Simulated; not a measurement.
Reactions of CH₅FN₂S (`NC(N)(F)S`).

Program: an electronic-structure code. Geometries: PBE0-D4/def2-TZVP. ΔE: electronic, gas phase. CCSD(T)/CBS adds triple-zeta CCSD(T) − MP2 to the extrapolated MP2 energy (def2 sets, frozen cores). This one scheme is used for every species, atoms too. For atomizations the MP2-based limit and the directly extrapolated one differ by several kJ/mol either way, and by 10 to 25 for some Ge, Se and Sn compounds, so smaller differences from it don't rank the levels. DFT in def2-TZVPP. No spin–orbit coupling; open shells (•) take unrestricted orbitals. Spin–orbit coupling would lower the free atoms: a little for C, F, S. Each species was taken in one conformer, which may not be the lowest.

```tsv
reaction	HF/CBS(def2) (eV)	MP2/CBS(def2) (eV)	B97M-V (eV)	CCSD(T)/CBS(def2) (eV)
`NC(N)(F)S` → C• + F• + 5 H• + 2 N• + S•	23.31	36.84	36.15	36.08
`NC(N)(F)S` + H–F → `NC(F)(F)S` + NH₃	-0.06	0.26	-0.02	0.17
`NC(N)(F)S` + `SS` → `NC(N)(F)SS` + H₂S	-0.16	-0.31	-0.30	-0.28
`NC(N)(F)S` + H₂ → `NC(N)S` + H–F	-0.59	-0.63	-0.40	-0.59
`NC(N)(F)S` + NH₃ → `NC(N)(N)F` + H₂S	-0.36	-0.11	-0.17	-0.16
`NC(N)(F)S` + NH₃ → `NC(N)(N)S` + H–F	0.18	-0.13	0.17	-0.04
`NC(N)(F)S` + H₂O → `NC(O)(F)S` + NH₃	-0.06	0.10	-0.04	0.05
`NC(N)(F)S` + H₂ → `NC(F)S` + NH₃	-0.69	-0.45	-0.48	-0.49
```

Largest T1 diagnostic: 0.012, for `NC(N)(F)SS`.

Wall-clock times of runs on species here (2 to 12 atoms): PBE0-D4/def2-TZVPP single point (14 runs), 0.05 to 5.5 s each; PBE0-D4/def2-TZVP vibrational analysis (14 runs), 0.15 s to 4.5 min each. They ran on 2 to 4 threads of various AMD EPYC, Arm Neoverse and Intel Xeon processors (where recorded). Some hosts were shared with other jobs. The program was a development build.
